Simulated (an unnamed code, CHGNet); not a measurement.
For CdGa₂Se₄ (I-4, No. 82), the machine-learned potential CHGNet 0.3.0 (trained on PBE and PBE+U data) gives:

| Quantity | Result |
|---|---|
| equilibrium lattice constant a | 5.860 Å |
| lattice parameter c | 11.133 Å |

Question: What does PBEsol (unnamed code, PAW) give for the same quantities?

Answer: 
- lattice constant a: 5.726 Å (falls by 2.3 %)
- lattice parameter c: 10.782 Å (falls by 3.2 %)

Changes are worked out from the printed values.

Unless a cell is named, each level is at its own relaxed cell (CHGNet 0.3.0 27.31, PBEsol 25.25 Å³/atom).

The unnamed code's density-functional and Hartree–Fock values are scalar-relativistic unless marked +SOC, with PAW data made under PBE.
